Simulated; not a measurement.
**Cost against result**

Saddle point of C₂H₅ClF (charge -1), singlet ([C₂H₅Cl ([CH3][CH2][Cl]) + F]⁻ → [C₂H₄ ([CH2][CH2]) + Cl + HF]⁻; bonds formed: H4–F5; bonds broken: Cl1–C2, C3–H4), PBE0-D4/def2-TZVPD structure:

Cl1  (2.457, -0.554, -0.836)
C2  (0.520, 0.017, -0.642)
C3  (-0.086, -0.159, 0.645)
H4  (-1.350, 0.300, 0.475)
F5  (-2.477, 0.699, 0.364)
H6  (0.113, -0.599, -1.439)
H7  (0.645, 1.047, -0.963)
H8  (-0.179, -1.201, 0.958)
H9  (0.356, 0.450, 1.436)
(Å)

Barriers are electronic and count from the start structure reached by relaxing down the imaginary mode.

Computed with an electronic-structure code (basis: as named in each row); correlated methods freeze the cores. B3LYP uses VWN-RPA correlation. Extrapolation: Hartree–Fock as exp(−7.88 √X), correlation as X^−2.97.

Times are rough, for one single point on 4 threads of a shared host (Oxide Virtual Turin-like).

The estimate by CCSD(T) at an estimated basis limit (MP2 extrapolated from triple and quadruple zeta, plus CCSD(T) − MP2 in triple zeta) is 0.249 eV.

```csv
method,basis,time (s),barrier (eV),method less estimate
HF,STO-3G,under 1,-2.116,-2.366
SPW92,def2-SVP,under 1,-0.452,-0.701
PBE-D4,STO-3G,under 1,-2.064,-2.313
PBE-D4,def2-SVP,under 1,-0.378,-0.628
B3LYP-D4,6-31G,under 1,-0.381,-0.631
PBE0-D4,def2-SVP,under 1,-0.230,-0.479
SPW92,def2-TZVPPD,1,-0.105,-0.354
wB97M-V,def2-SVP,2,-0.136,-0.385
CCSD(T),def2-SVP,2,0.020,-0.229
PBE-D4,def2-TZVPPD,2,-0.019,-0.269
B3LYP-D4,def2-TZVPPD,2,0.105,-0.145
BLYP-D4,def2-TZVPPD,2,0.005,-0.245
BHLYP-D4,def2-TZVPPD,2,0.257,0.008
PBE0-D4,def2-TZVPPD,3,0.103,-0.146
CAM-B3LYP-D4,def2-TZVPPD,3,0.209,-0.041
r2SCAN0-D4,def2-TZVPPD,3,0.113,-0.136
r2SCAN-D4,def2-TZVPPD,3,0.008,-0.241
B2PLYP,def2-TZVPPD,4,0.178,-0.072
RPA on PBE,def2-TZVPPD,4,0.209,-0.040
PBE-QIDH,def2-TZVPPD,4,0.220,-0.029
B97M-V,def2-TZVPPD,5,0.135,-0.115
wB97M-V,def2-TZVPPD,5,0.224,-0.025
wB97X-V,def2-TZVPPD,6,0.277,0.028
MP2,def2-QZVPPD,17,0.251,0.001
CCSD(T),def2-TZVPPD,83,0.250,0.001
```

All methods are single points on the PBE0-D4 structures; a negative value means that the method puts the saddle structure below the start.

The T1 diagnostic stays at or below 0.016.

Labels in which every atom is bracketed show which atoms are joined, not bond orders.
